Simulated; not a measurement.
For cubic perovskite KNbO₃ (cubic high-temperature phase), PBEsol (PAW) gives:

```
Item                               Value
------------------------------  --------
equilibrium lattice constant a   3.986 Å
bulk modulus B0                  190 GPa
band gap at the measured cell    1.48 eV
elastic constant C11             418 GPa
elastic constant C44            94.2 GPa
polycrystal shear modulus        120 GPa
```

Question: What does HSE06 (plane waves, PAW) give for the same quantities?

Answer: 
- lattice constant a: 3.981 Å (shrinks by 0.1 %)
- bulk modulus: 202 GPa (goes up by 6.3 %)
- band gap at the measured cell: 2.78 eV (increases by 1.30 eV)
- elastic constant C11: 436 GPa (grows by 4.3 %)
- elastic constant C44: 106 GPa (rises by 13 %)
- Voigt–Reuss–Hill shear modulus: 130 GPa (grows by 8.3 %)

Changes are worked out from the printed values.

Unless a cell is named, each level is at its own relaxed cell (PBEsol 12.67, HSE06 12.62 Å³/atom).

Spin–orbit coupling is included only where a level's name says +SOC; with heavier elements it mostly lowers gaps and can invert bands. Density-functional gaps are differences of (generalised) Kohn–Sham levels.

Caveats: the relaxation could not lower the start's symmetry, so the cell can be a saddle point above a distorted one (PBEsol, HSE06). The program's density-functional and Hartree–Fock values are scalar-relativistic unless marked +SOC, with PAW data made under PBE.
